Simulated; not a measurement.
Input file for the program: U-CCSD(T)/cc-pV(T+d)Z on Si2, 2S+1 = 3, a point of a bond scan (R = 2.721 Å). Files ending in .json are basis or fitting sets from the Basis Set Exchange.

Input:
```yaml
crystal:
  periodic: [false, false, false]
  atoms:
    - {symbol: Si, position_ang: [-0.00000000, -0.00000000, -1.13385520]}
    - {symbol: Si, position_ang: [0.00000000, 0.00000000, 1.58739728]}
basis:
  gaussian:
    orbitals: cc-pV_T+d_Z.json
magnetization: {spin_polarized: true, initial_magnetization: 2}
correlation: {method: ccsd_t, electrons: outside_noble_gas}
scf: {omitted_lower_state_checks: [cluster_reference]}
```

Output:

```
Functional definition: HF
[...]
these checks for a lower state are left out or cut short: cluster_reference
integrals: 0.08 GiB planned
489 factors; integrals over basis functions are off by at most 6.1e-4 eV
mean field: 0.17 GiB planned
mean field evaluation 1: about -15720.4568 eV, gradient 4.4e0 eV
mean field evaluation 2: about -15720.5317 eV, gradient 4.6e0 eV
mean field evaluation 4: about -15720.9330 eV, gradient 5.0e-1 eV
mean field evaluation 8: about -15720.9428 eV, gradient 8.0e-2 eV
mean field evaluation 16: about -15720.9431 eV, gradient 2.7e-3 eV
mean field evaluation 32: about -15721.0345 eV, gradient 6.4e-1 eV
mean field evaluation 64: about -15721.0792 eV, gradient 2.2e-2 eV
mean field evaluation 96: about -15720.6843 eV, gradient 3.3e-3 eV
mean field evaluation 128: about -15720.0654 eV, gradient 6.6e-3 eV
mean field evaluation 160: about -15721.0770 eV, gradient 1.1e0 eV
mean field evaluation 192: about -15720.7077 eV, gradient 4.9e-2 eV
mean field evaluation 224: about -15720.5541 eV, gradient 3.2e-1 eV
mean field evaluation 256: about -15720.3200 eV, gradient 1.6e0 eV
mean field evaluation 288: about -15721.1313 eV, gradient 7.0e-1 eV
mean field evaluation 320: about -15721.2443 eV, gradient 1.9e-1 eV
mean field evaluation 352: about -15719.5727 eV, gradient 7.2e0 eV
mean field evaluation 384: about -15720.6601 eV, gradient 7.3e-7 eV
mean field -15721.24625933 eV, -577.7451437868 hartree, gradient 1.7e-6 eV, S^2 2.470609; 30 other end points of the search recorded, 0 dependent functions left out
10 core orbitals not correlated
reference -15721.24625933 eV, -577.7451437868 hartree; 5, 3 occupied and 63, 65 virtual orbitals, 489 factors
second order -3.73003814 eV of doubles, -0.00000000 eV of singles
coupled cluster: 0.20 GiB planned
cycle   1  -4.37110583 eV  change   -6.4e-1 eV  update   1.1e-1
cycle   2  -4.77054150 eV  change   -4.0e-1 eV  update   6.4e-2
cycle   3  -4.87201787 eV  change   -1.0e-1 eV  update   4.8e-2
cycle   4  -4.96380009 eV  change   -9.2e-2 eV  update   3.8e-2
cycle   5  -5.04270604 eV  change   -7.9e-2 eV  update   2.6e-2
cycle   6  -5.06711538 eV  change   -2.4e-2 eV  update   1.6e-2
cycle   7  -5.08000545 eV  change   -1.3e-2 eV  update   1.1e-2
cycle   8  -5.09722306 eV  change   -1.7e-2 eV  update   7.7e-3
cycle   9  -5.09222126 eV  change    5.0e-3 eV  update   5.9e-3
cycle  10  -5.10068385 eV  change   -8.5e-3 eV  update   4.9e-3
cycle  11  -5.10328244 eV  change   -2.6e-3 eV  update   3.7e-3
cycle  12  -5.10400001 eV  change   -7.2e-4 eV  update   2.5e-3
cycle  13  -5.10432221 eV  change   -3.2e-4 eV  update   1.8e-3
cycle  14  -5.10445551 eV  change   -1.3e-4 eV  update   1.2e-3
cycle  15  -5.10555079 eV  change   -1.1e-3 eV  update   8.4e-4
cycle  16  -5.10627061 eV  change   -7.2e-4 eV  update   5.1e-4
cycle  17  -5.10628875 eV  change   -1.8e-5 eV  update   2.7e-4
cycle  18  -5.10626412 eV  change    2.5e-5 eV  update   1.6e-4
cycle  19  -5.10624198 eV  change    2.2e-5 eV  update   8.5e-5
cycle  20  -5.10635671 eV  change   -1.1e-4 eV  update   5.6e-5
cycle  21  -5.10642531 eV  change   -6.9e-5 eV  update   3.4e-5
cycle  22  -5.10648099 eV  change   -5.6e-5 eV  update   2.0e-5
cycle  23  -5.10650211 eV  change   -2.1e-5 eV  update   1.2e-5
cycle  24  -5.10651116 eV  change   -9.1e-6 eV  update   7.6e-6
cycle  25  -5.10651944 eV  change   -8.3e-6 eV  update   4.5e-6
cycle  26  -5.10652437 eV  change   -4.9e-6 eV  update   2.9e-6
cycle  27  -5.10652690 eV  change   -2.5e-6 eV  update   2.1e-6
coupled cluster: 0.20 GiB planned
perturbative correction -0.40906228 eV, -0.0150327617 hartree
Total energy: -15726.76184851 eV, -577.9478379509 hartree
Checks for a lower state left out: cluster_reference
```

Self-consistency was reached. Its determinant has ⟨S²⟩ = 2.47, a mixture of spin states.

Cost: about 25 core-seconds (a rough figure).
